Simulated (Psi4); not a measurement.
**CISD/6-31G(d) (Cartesian functions) run of C2H3N (SMILES C#CN)**

Aim: the energy change on altering one bond length of C2H3N at CISD/6-31G* (Cartesian functions), from 2 runs. 

Program for the calculation: Psi4 1.11.

### 1 The molecule

C2H3N has 6 atoms, charge 0, and is taken as a singlet. SMILES: `C#CN`. The coordinates come from a PBE0-D4/def2-TZVP relaxation.

Bond lengths: C1–C2 1.202 Å, C2–N3 1.344 Å, C1–H4 1.063 Å, N3–H5 1.009 Å, N3–H6 1.009 Å. Angles: C1–C2–N3 177.2°, C2–C1–H4 179.7°, C2–N3–H5 115.0°, C2–N3–H6 115.0°, H5–N3–H6 112.2°.

### 2 The energy at CISD/6-31G(d) (Cartesian functions)

Input file c2h3n.json:

```json
{
 "schema_name": "qcschema_input",
 "schema_version": 1,
 "molecule": {
  "schema_name": "qcschema_molecule",
  "schema_version": 2,
  "symbols": ["C", "C", "N", "H", "H", "H"],
  "geometry": [-2.20852292, -0.90272217, -1.33603637, -0.34600885, -0.2891281, -0.19029542, 1.74535105, 0.27835666, 1.13307978, -3.85579718, -1.43694775, -2.35233108, 3.26582469, 0.73793805, 0.07861261, 1.47871069, 1.49137186, 2.57966513],
  "molecular_charge": 0,
  "molecular_multiplicity": 1
 },
 "driver": "energy",
 "model": {
  "method": "cisd",
  "basis": "6-31G*"
 },
 "keywords": {
  "scf_type": "pk"
 }
}
```

On the command line:

```sh
psi4 --qcschema c2h3n.json -n 1 --memory 1600MB
```

stdout (excerpt; [...] marks lines left out):

```text
[...]
  Running in c1 symmetry.
[...]
  Nuclear repulsion =   59.683428527631477
[...]
  Multiplicity = 1
[...]
  Nalpha       = 11
  Nbeta        = 11
[...]
   @RHF iter   2:  -131.83649349379033   -6.10573e-02   2.47817e-03 DIIS/ADIIS
[...]
   @RHF iter  12:  -131.84467079868682   -3.52429e-12   8.39928e-09 DIIS
[...]
      * SCS-MP2 total energy:                 -132.257704419966
[...]
      * MP2 total energy:                     -132.266072052549
[...]
      * CISD total energy:                    -132.240351348303
[...]
```

The result, in JSON:

```text
{
 "driver": "energy",
 "model": {
  "method": "cisd",
  "basis": "6-31G*"
 },
 "success": true,
 "return_result": -132.240351348303,
 "properties": {
  "calcinfo_nbasis": 51,
  "calcinfo_nmo": 51,
  "calcinfo_nalpha": 11,
  "calcinfo_nbeta": 11,
  "calcinfo_natom": 6,
  "nuclear_repulsion_energy": 59.68342852763148,
  "return_energy": -132.240351348303,
  "scf_one_electron_energy": -295.7937629239447,
  "scf_two_electron_energy": 104.26566359762643,
  "scf_dipole_moment": [0.3567202184169176, 0.6037136518287071, 0.07297274224012151],
  "scf_total_energy": -131.84467079868682,
  "scf_iterations": 12,
  "mp2_same_spin_correlation_energy": -0.10690140387081043,
  "mp2_opposite_spin_correlation_energy": -0.3144998499911335,
  "mp2_singles_energy": 0.0,
  "mp2_doubles_energy": -0.42140125386194394,
  "mp2_correlation_energy": -0.42140125386194394,
  "mp2_total_energy": -132.26607205254876
 }
}
```

It took 3.6 s on 1 thread of Intel Xeon 6975P-C (Granite Rapids), shared host; peak memory 0.24 GiB.

### 3 The distorted shape at the same level

Input file c2h3n.xyz:

```xyz
6
C2H3N
C     -2.275406    -0.778002    -1.407304
C     -1.289806    -0.453302    -0.801004
N      0.923600     0.147300     0.599600
H     -3.147106    -1.060702    -1.945104
H      1.728200     0.390500     0.041600
H      0.782500     0.789200     1.365100
```

Input file calc.py:

```python
import psi4

psi4.set_memory('1600 MB')
psi4.set_num_threads(1)
psi4.set_output_file('output.dat', False)

with open('c2h3n.xyz') as f:
    atoms = ''.join(f.readlines()[2:])
m = psi4.geometry('0 1\n' + atoms + '')

psi4.set_options(dict(basis='6-31G*', scf_type='pk'))

E = psi4.energy('cisd', molecule=m)
print('E =', round(E, 9))
```

On the command line:

```sh
python calc.py
```

output.dat (excerpt; [...] marks lines left out):

```text
[...]
  Running in c1 symmetry.
[...]
  Nuclear repulsion =   46.224230340583468
[...]
  Multiplicity = 1
[...]
  Nalpha       = 11
  Nbeta        = 11
[...]
   @RHF iter   2:  -131.44394524199322   -1.39771e-02   1.00274e-02 ADIIS/DIIS
[...]
   @RHF iter  16:  -131.57000561961021   -3.78009e-12   8.88551e-09 DIIS
[...]
      * SCS-MP2 total energy:                 -132.036485544978
[...]
      * MP2 total energy:                     -132.035514808008
[...]
      * CISD total energy:                    -131.994430119412
[...]
```

Standard output:

```text
E = -131.994430119
```

It took 4.2 s on 1 thread of Intel Xeon 6975P-C (Granite Rapids), shared host; peak memory 0.23 GiB.

### 4 What came out

At CISD/6-31G* (Cartesian functions):

```
                                                         quantity          value
                                        first shape: total energy  -132.24035 Eh
                 first shape: HOMO energy (Hartree–Fock orbitals)       -9.12 eV
                 first shape: LUMO energy (Hartree–Fock orbitals)        5.79 eV
               first shape: HOMO–LUMO gap (Hartree–Fock orbitals)       14.91 eV
                                  first shape: correlation energy     -395.7 mEh
                                    distorted shape: total energy  -131.99443 Eh
             distorted shape: HOMO energy (Hartree–Fock orbitals)      -10.06 eV
             distorted shape: LUMO energy (Hartree–Fock orbitals)       -1.32 eV
           distorted shape: HOMO–LUMO gap (Hartree–Fock orbitals)        8.74 eV
                              distorted shape: correlation energy     -424.4 mEh
energy change with the C2–N3 bond stretched from 1.344 to 2.687 Å       6.692 eV
```

**Reading.** One bond (distorted shape) is far stretched, which a spin-restricted single reference describes badly; a broken-symmetry solution may lie lower. With the C2–N3 bond stretched from 1.344 to 2.687 Å the energy rises by 6.69 eV (646 kJ/mol). The first shape isn't relaxed at this level, so the change isn't measured from a minimum. A restricted reference can't describe the breaking bond well at this length.
